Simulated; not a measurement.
# BH₄O radical: a reaction over two bond lengths, part 2 of 2

A grid of calculations on the system H + BH₃O, spin multiplicity 2, to see where the energy is lowest and how it rises around there.

UKS PBE0-D4/def2-TZVP. Earlier steps stand in the parts before.

## (5) The run at (0.873 Å, 1.227 Å)

input.yaml reads:

```yaml
crystal:
  periodic: [false, false, false]
  atoms:
    - { symbol: H, position_ang: [-0.213994, -0.78648, 0.00832] }
    - { symbol: B, position_ang: [0.142506, 0.24125, -0.559313] }
    - { symbol: O, position_ang: [0.072851, -0.562984, 0.801981] }
    - { symbol: H, position_ang: [1.230071, 0.134871, -1.025556] }
    - { symbol: H, position_ang: [-0.563201, 1.200954, -0.549029] }
    - { symbol: H, position_ang: [-0.668233, -0.227612, 1.323597] }
magnetization:
  spin_polarized: true
  initial_magnetization: 1
basis:
  gaussian: { orbitals: def2-TZVP }
hamiltonian:
  xc: pbe0
  dispersion: d4
output:
  forces: true
relax:
  f_tol: 0.02
  max_steps: 50
  escape_saddle: false
  constraints: [{ distance: [0, 2] }, { distance: [0, 1] }]
```

On the command line:

```
dft run input.yaml --threads 1 --pin off --max-ram 2560MiB --backend cpu --events-out ev --progress --plain --runs-dir out
```

The program printed:

```text
Warning: RAYON_NUM_THREADS=1 ignored (pool sized by the plan → 1); use --threads N
The last accepted step is kept in <dir> (removed where the run ends without a failure and the disk answers)
Engine: dft, aarch64-unknown-linux-gnu
Functional definition: PBE0
  parameter a = 0.25
  parameter kappa = 0.804
  parameter beta = 0.06672455060314922
  exchange = (1 - a)*pbe_x(kappa = kappa, mu = beta*pi^2/3) + a*exact_x
  correlation = pbe_c(beta = beta)
496 factors; their error is unknown
mean field evaluation 1: about -2778.8169 eV, gradient 3.0e1 eV
mean field evaluation 2: about -2777.4994 eV, gradient 3.7e1 eV
mean field evaluation 4: about -2782.1151 eV, gradient 1.1e0 eV
mean field evaluation 8: about -2782.1223 eV, gradient 2.3e-1 eV
mean field -2782.12244245 eV, -102.2411139698 hartree, gradient 8.5e-5 eV, S^2 0.753252; 0 other end points of the search recorded, 0 dependent functions left out
the calculation of the forces begins
reference -2782.12247262 eV, -102.2411150786 hartree; 9, 8 occupied and 77, 78 virtual orbitals, 496 factors
relax step   1: F+E_penalty+E_count = -2782.15657925 eV  Δ(F+E_penalty+E_count) = +0.000e0 eV  max|allowed force component| = 9.582e-2 eV/Å  Δτ_max = 0.0000 Å  (25 SCF iters, accepted)
  distance H 0 - O 2 held at 0.873000 Å   reaction = -1.0436e1 eV/Å
  distance H 0 - B 1 held at 1.227000 Å   reaction = -5.0907e0 eV/Å
these checks for a lower state are left out or cut short: starts, cluster_reference, orbital_swaps, neighbouring_geometries, increment
496 factors; their error is unknown
mean field evaluation 16: about -2782.1212 eV, gradient 6.6e-1 eV
mean field -2782.12401114 eV, -102.2411716182 hartree, gradient 2.1e-5 eV, S^2 0.753149; 0 other end points of the search recorded, 0 dependent functions left out
the calculation of the forces begins
reference -2782.12404125 eV, -102.2411727244 hartree; 9, 8 occupied and 77, 78 virtual orbitals, 496 factors
relax step   2: F+E_penalty+E_count = -2782.15815184 eV  Δ(F+E_penalty+E_count) = -1.573e-3 eV  max|allowed force component| = 8.432e-2 eV/Å  Δτ_max = 0.0125 Å  (30 SCF iters, accepted)
  distance H 0 - O 2 held at 0.873000 Å   reaction = -1.0402e1 eV/Å
  distance H 0 - B 1 held at 1.227000 Å   reaction = -5.1027e0 eV/Å
these checks for a lower state are left out or cut short: starts, cluster_reference, orbital_swaps, neighbouring_geometries, increment
496 factors; their error is unknown
mean field -2782.12447951 eV, -102.2411888303 hartree, gradient 2.1e-5 eV, S^2 0.753146; 0 other end points of the search recorded, 0 dependent functions left out
the calculation of the forces begins
reference -2782.12450962 eV, -102.2411899367 hartree; 9, 8 occupied and 77, 78 virtual orbitals, 496 factors
relax step   3: F+E_penalty+E_count = -2782.15861944 eV  Δ(F+E_penalty+E_count) = -4.676e-4 eV  max|allowed force component| = 7.443e-2 eV/Å  Δτ_max = 0.0053 Å  (31 SCF iters, accepted)
  distance H 0 - O 2 held at 0.873000 Å   reaction = -1.0394e1 eV/Å
  distance H 0 - B 1 held at 1.227000 Å   reaction = -5.1048e0 eV/Å
these checks for a lower state are left out or cut short: starts, cluster_reference, orbital_swaps, neighbouring_geometries, increment
496 factors; their error is unknown
mean field evaluation 32: about -2782.1248 eV, gradient 2.2e-1 eV
mean field -2782.12493259 eV, -102.2412054805 hartree, gradient 2.1e-5 eV, S^2 0.753148; 0 other end points of the search recorded, 0 dependent functions left out
the calculation of the forces begins
reference -2782.12496271 eV, -102.2412065875 hartree; 9, 8 occupied and 77, 78 virtual orbitals, 496 factors
relax step   4: F+E_penalty+E_count = -2782.15907449 eV  Δ(F+E_penalty+E_count) = -4.550e-4 eV  max|allowed force component| = 1.523e-2 eV/Å  Δτ_max = 0.0100 Å  (30 SCF iters, accepted)
  distance H 0 - O 2 held at 0.873000 Å   reaction = -1.0385e1 eV/Å
  distance H 0 - B 1 held at 1.227000 Å   reaction = -5.1056e0 eV/Å
496 factors; their error is unknown
mean field -2782.12493259 eV, -102.2412054805 hartree, gradient 7.3e-5 eV, S^2 0.753148; 1 other end points of the search recorded, 0 dependent functions left out
the calculation of the forces begins
reference -2782.12496271 eV, -102.2412065875 hartree; 9, 8 occupied and 77, 78 virtual orbitals, 496 factors
Total energy: -2782.15910461 eV, -102.2424612793 hartree
Atom 0 at    -0.205832    -0.789241     0.016817 Å, force    -4.823124    -7.121676    -6.966994 eV/Å
Atom 1 at     0.134052     0.236339    -0.564726 Å, force     1.407408     4.276094    -2.419504 eV/Å
Atom 2 at     0.082018    -0.549523     0.805364 Å, force     3.420558     2.848057     9.380460 eV/Å
Atom 3 at     1.223511     0.130949    -1.026719 Å, force    -0.001610    -0.005411    -0.001894 eV/Å
Atom 4 at    -0.554747     1.208065    -0.541242 Å, force     0.002480    -0.002973     0.002856 eV/Å
Atom 5 at    -0.679002    -0.236590     1.310507 Å, force    -0.005712     0.005909     0.005076 eV/Å
Dipole moment:    -0.307081    -0.116775     0.495270 e Å
```

Run time: 11 s. Hardware: 1 thread of Arm Neoverse V1, shared host; peak memory 0.13 GiB.

Step by step:

```csv
step,energy from step 1 (eV),largest force component (eV/Å)
1,0.0000,0.0958
2,-0.0016,0.0843
3,-0.0020,0.0744
4,-0.0025,0.0152
```

Close pairs (by a distance rule), those that changed most:

```csv
bond,before (Å),after (Å),change (Å)
B2–O3,1.583,1.580,-0.002
O3–H6,0.966,0.966,-0.001
B2–H5,1.191,1.191,+0.000
B2–H4,1.188,1.188,-0.000
H1–O3,0.873,0.873,+0.000
H1–B2,1.227,1.227,+0.000
```

On the map this point reads 35.5 kcal/mol.

## (6) Energy over the grid

169 points were computed. Energies in kcal/mol, from a guessed transition structure relaxed with its forming and breaking bonds held:

```csv
"distance H1–B2 (bond that breaks) (Å) ↓, distance H1–O3 (bond that forms) (Å) →",0.873,0.954,1.065,1.191,1.329,1.476,1.630,1.791,1.957,2.129,2.306,2.487,2.673
2.835,11.1,4.4,7.7,17.6,15.4,−0.2,−8.1,−12.1,−14.6,−16.2,−17.1,−17.5,−18.0
2.649,8.2,1.3,4.7,11.5,5.9,−3.0,−8.4,−12.0,−14.4,−15.8,−16.5,−17.4,−18.0
2.468,5.0,−1.9,1.7,6.7,2.7,−3.0,−8.1,−11.5,−13.7,−15.0,−16.4,−17.4,−18.1
2.291,2.3,−4.3,−0.1,5.9,3.9,−2.4,−7.1,−10.3,−12.7,−14.9,−16.5,−17.6,−18.3
2.119,1.0,−5.1,−0.3,11.3,5.2,−0.6,−5.0,−9.2,−12.7,−15.2,−16.9,−18.0,−18.6
1.953,1.8,−4.0,0.5,11.2,8.3,2.6,−4.4,−9.7,−13.5,−16.0,−17.7,−18.7,−19.0
1.792,4.8,−1.6,0.9,7.8,8.5,1.0,−6.2,−11.5,−15.2,−17.6,−19.1,−19.8,−19.5
1.638,9.3,1.4,1.1,4.2,3.0,−3.2,−9.6,−14.4,−17.6,−19.8,−21.3,−21.8,−20.1
1.491,15.3,5.5,2.0,1.5,−1.7,−7.7,−13.3,−17.5,−20.4,−23.2,−25.1,−24.2,−19.6
1.353,23.7,11.6,4.8,0.9,−4.3,−10.4,−15.7,−19.5,−23.5,−27.2,−27.9,−24.5,−16.5
1.227,35.5,21.2,11.2,4.2,−2.8,−9.4,−14.7,−19.4,−25.1,−28.1,−26.7,−20.0,−7.7
1.116,51.9,35.4,22.5,12.7,4.2,−3.0,−8.7,−16.0,−21.5,−22.9,−18.8,−8.6,6.8
1.035,69.6,51.5,36.3,24.7,15.0,7.3,0.0,−8.3,−13.1,−12.8,−6.2,6.4,19.0
```

The dipole moment (D) at each point:

```csv
"distance H1–B2 (bond that breaks) (Å) ↓, distance H1–O3 (bond that forms) (Å) →",0.873,0.954,1.065,1.191,1.329,1.476,1.630,1.791,1.957,2.129,2.306,2.487,2.673
2.835,3.25,3.50,3.90,3.42,2.38,2.22,2.12,2.07,1.96,1.85,1.77,1.68,1.61
2.649,3.77,4.02,4.32,2.77,1.99,2.17,2.31,2.13,1.97,1.84,1.63,1.61,1.60
2.468,4.21,4.42,4.64,2.28,1.88,2.58,2.34,2.12,1.94,1.73,1.62,1.61,1.59
2.291,4.52,4.62,4.69,2.14,2.69,2.53,2.28,2.06,1.75,1.64,1.61,1.60,1.59
2.119,4.57,4.55,4.47,1.98,2.49,2.39,2.18,1.79,1.67,1.62,1.60,1.59,1.57
1.953,4.36,4.25,3.94,3.14,2.21,2.17,1.88,1.72,1.65,1.62,1.59,1.57,1.55
1.792,4.01,3.79,3.38,2.69,1.95,1.89,1.77,1.70,1.66,1.62,1.56,1.45,1.45
1.638,3.60,3.36,2.98,2.45,1.97,1.83,1.77,1.74,1.70,1.56,1.23,1.13,1.17
1.491,3.26,3.03,2.71,2.32,2.01,1.89,1.85,1.81,1.64,1.11,0.95,0.89,1.08
1.353,3.01,2.82,2.54,2.26,2.06,1.99,1.94,1.85,1.07,0.85,0.73,0.75,2.13
1.227,2.85,2.67,2.44,2.24,2.12,2.06,2.00,1.16,0.84,0.70,0.60,0.78,2.03
1.116,2.78,2.59,2.39,2.24,2.16,2.12,1.70,0.92,0.76,0.63,0.58,0.95,1.82
1.035,2.75,2.57,2.38,2.25,2.19,2.14,1.16,0.86,0.76,0.61,0.60,1.21,2.01
```

## (7) Summary of results

What follows sums up all 2 parts.

```
               quantity                                                                               value
           lowest point                                                  (2.129 Å, 1.227 Å), −28.1 kcal/mol
 highest computed point                                  (0.873 Å, 1.035 Å), 97.7 kcal/mol above the lowest
      dipole moment (D)  0.58 at (2.306 Å, 1.116 Å) to 4.69 at (1.065 Å, 2.291 Å); 0.70 at the lowest point
time for the whole task                                                     48 min on 1 thread, shared host
```

In words: The lowest computed point is at (2.129 Å, 1.227 Å), −28.1 kcal/mol from a guessed transition structure relaxed with its forming and breaking bonds held. The highest computed point, (0.873 Å, 1.035 Å), lies 97.7 kcal/mol above the lowest. 
